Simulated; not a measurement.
## How the smallest direct gap on the k points sampled of Cs3Bi2I9 (P6₃/mmc, No. 194) moves with the method

No measured value is used here.

| level (code) | value (eV) |
|---|---|
| LDA | 2.11 |
| PBEsol | 2.18 |
| r²SCAN | 2.65 |
| HSE06 | 2.99 |
| PBE0 | 3.62 |

At these levels the smallest gap is indirect and lower: LDA 1.98, PBEsol 2.03, r²SCAN 2.40, HSE06 2.69, PBE0 3.33 eV. Computed values are for a static lattice. Spin–orbit coupling is included only where a level's name says +SOC; with heavier elements it mostly lowers gaps and can invert bands.  Values are at a fixed cell, not relaxed at this level and not confirmed as the measured one. Cutoffs and k meshes differ between the levels. The program's density-functional and Hartree–Fock values are scalar-relativistic unless marked +SOC, with PAW data made under PBE.

The program is a quantum-chemistry and plane-wave code.
